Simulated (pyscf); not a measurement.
Optimised with ωB97X-D3(BJ)/def2-SVP in PySCF. MP2 and CC: frozen core, UHF for open shells. ΔMP2 is the change of the MP2 total energy from the triple- to the quadruple-zeta basis.

Q: Estimate by transition-state theory the rate constant of `[O]=[Si]([OH])[F]` + `[OH2]` -> `[O]=[Si]([OH])[OH]` + `[FH]` (singlet surface; F–Si, H–O broken, O–Si, F–H formed) at 900 K, with CCSD(T)/def2-TZVPP + ΔMP2(QZVPP) energies (ideal gas, 1 atm, RRHO with modes under 100 cm⁻¹ raised to 100, one conformer, R ln 2 for chiral ones without a mode under 150 cm⁻¹; no tunnelling).

A: The electronic barrier is 3.9 kcal/mol and the thermal terms add +31.5, so ΔG‡ = 35.4 kcal/mol. With k_BT/h = 1.88e+13 s⁻¹ and RT = 1.788 kcal/mol, and a volume of 1.23e-19 cm³ per molecule at 1 atm, k = 5.8e-15 cm³ molecule⁻¹ s⁻¹. Wigner's tunnelling factor for 633i cm⁻¹ would be 1.04. A shift of 1 kcal/mol in the barrier changes k by a factor 1.7. On the reactant side the descent ends in an adduct with a O–Si contact, 26.7 kcal/mol under the separated species and 28.0 kcal/mol under the saddle at ωB97X-D3(BJ)/def2-TZVP. On the product side the descent ends in an adduct with a F–Si contact, 3.6 kcal/mol under the separated species and 3.7 kcal/mol under the saddle at ωB97X-D3(BJ)/def2-TZVP. What is counted as formed (O–Si) is already present as a longer contact in the reactant adduct; forming that adduct is a step of its own. What is counted as broken (F–Si) persists as a longer contact in the product adduct; parting that adduct is a step of its own. At ωB97X-D3(BJ)/def2-TZVP the barrier from the zero used here is 1.3 kcal/mol. The same reactants have a lower exit, to HO–Si(OH)(OH)–F (barrier -24.6 kcal/mol at ωB97M-D3(BJ)/def2-TZVP, against +1.4 kcal/mol here). This is the saddle that the search found; another between the same sides may lie lower. The CCSD(T) − MP2 part came from the unnamed code, without density fitting, on the same reference.
